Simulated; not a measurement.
I need an active-space calculation of H₃MgNO, SMILES [NH2][Mg][OH]. Use the program, Python API. Use: SC-NEVPT2, cc-pVDZ basis, multiplicity 1.

```xyz
6

N    -1.1979    0.0471   -1.1289
Mg    0.2965   -0.4400    0.1478
O     1.7544   -0.9439    1.3746
H    -0.7952    0.8436   -1.7766
H    -1.9816    0.5368   -0.5727
H     1.9659   -0.1077    1.9095
```

`h3mgno.py`
```python
# -*- coding: utf-8 -*-
"""Static correlation in H3MgNO: natural occupations of an active space."""

import warnings

import dft as az

warnings.simplefilter("ignore", az.DeckWarning)

geometry_ang = [
    ("N", (-1.1979, 0.0471, -1.1289)),
    ("Mg", (0.2965, -0.44, 0.1478)),
    ("O", (1.7544, -0.9439, 1.3746)),
    ("H", (-0.7952, 0.8436, -1.7766)),
    ("H", (-1.9816, 0.5368, -0.5727)),
    ("H", (1.9659, -0.1077, 1.9095)),
]
h3mgno = az.Crystal.molecule()
for symbol, xyz in geometry_ang:
    h3mgno = h3mgno.atom(symbol, xyz)

model = (
    h3mgno.calculation()
    .basis(gaussian="cc-pVDZ")
    .correlation(active_electrons=2, active_orbitals=2)
)
for method in ["sc_nevpt2"]:
    r = (model if method is None else model.correlation(method)).run().report
    space = r["configurations"]
    state = space["states"][0]
    print(method or "casscf", f"total {r['free_energy_ev'] / 27.211386246:.6f} Ha, active-space state {state['energy']['hartree']:.6f} Ha, mean field {r['reference_energy_ev'] / 27.211386246:.6f} Ha")
    print("  determinants", state["n_determinants"], " natural occupations", [round(n, 3) for n in space["natural_occupations"]])
```

`python h3mgno.py` gives:
```text
sc_nevpt2 total -331.112209 Ha, active-space state -330.714717 Ha, mean field -330.691538 Ha
  determinants 4  natural occupations [1.974, 0.026]
```

Caveats:
- These settings explore the input space; basis and method may be short of convergence.
- The geometry is a force-field or estimated start, not a minimum of this method, and the basis set is short of its limit. The active space starts as a window about the frontier orbitals and is then optimised, not chosen by chemistry.
- Run time: 2.9 s on 1 thread of Intel(R) Xeon(R) 6975P-C (Granite Rapids), on a shared host, peak memory 0.16 GiB.

(A comment or docstring line of the script was reworded after the run, the code is as it ran; lines on the test bed's own set-up are left out of the output.)
